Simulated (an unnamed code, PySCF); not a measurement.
Process, species as SMILES: Cl[C](Cl)Cl -> Cl[C-](Cl)Cl (an electron is taken up)
Structures are relaxed separately at B3LYP-D3(BJ)/def2-TZVP in the unnamed code.

Property: adiabatic electron affinity (electronic energy difference), positive where the reaction releases energy, in eV. Valence correlation only, unless marked. Open shells are spin-unrestricted. No spin-orbit coupling. Non-relativistic. Anions need diffuse functions: aug- sets have them; def2-D sets add few; the other sets have none. Basis-set limits of correlation are two-point, X^-3; Hartree-Fock from the larger set. [CCSD(T)-MP2]/basis is that difference in the basis named.

```
level                                                                             program  adiabatic electron affinity (eV)
-------------------------------------------------------------------------  --------------  --------------------------------
HF-D3(BJ)/def2-TZVPD                                                        PySCF + dftd3                              0.60
HF-D4/def2-TZVPD                                                            PySCF + dftd4                              0.71
r2SCAN-D3(BJ)/def2-TZVPD                                                  unnamed + dftd3                              1.85
B3LYP-D3(BJ)/def2-TZVPD                                                   unnamed + dftd3                              2.00
PBE0/def2-QZVPP                                                                   unnamed                                 ?
BHLYP-D4/def2-TZVPD                                                       unnamed + dftd4                              1.66
BHLYP/def2-TZVPD                                                                  unnamed                              1.64
TPSSh-D3(BJ)/def2-TZVPD                                                     PySCF + dftd3                              1.90
r2SCANh/def2-TZVPD                                                                unnamed                              1.78
wB97M-V/def2-TZVPD                                                                unnamed                              1.92
RPA@PBE/cc-pV(T+d)Z                                                               unnamed                                 ?
RPA@PBE/cc-pV(Q+d)Z                                                               unnamed                              2.30
SCS-MP2/cc-pV(D+d)Z                                                               unnamed                              1.40
SCS-MP2/cc-pVTZ                                                                   unnamed                              1.79
CCSD/aug-cc-pV(D+d)Z                                                              unnamed                              1.92
CCSD(T) with core electrons (1s frozen past Ne)/cc-pwCVTZ                         unnamed                              1.68
RI-MP2/CBS(aug-cc-pV(T+d)Z,aug-cc-pV(Q+d)Z)+[CCSD(T)-MP2]/aug-cc-pV(D+d)Z         unnamed                                 ?
```

### Question
Some entries are withheld; supply them.

### Answer

- PBE0/def2-QZVPP, adiabatic electron affinity (eV): 1.69
- RPA@PBE/cc-pV(T+d)Z, adiabatic electron affinity (eV): 2.05
- RI-MP2/CBS(aug-cc-pV(T+d)Z,aug-cc-pV(Q+d)Z)+[CCSD(T)-MP2]/aug-cc-pV(D+d)Z, adiabatic electron affinity (eV): 2.07
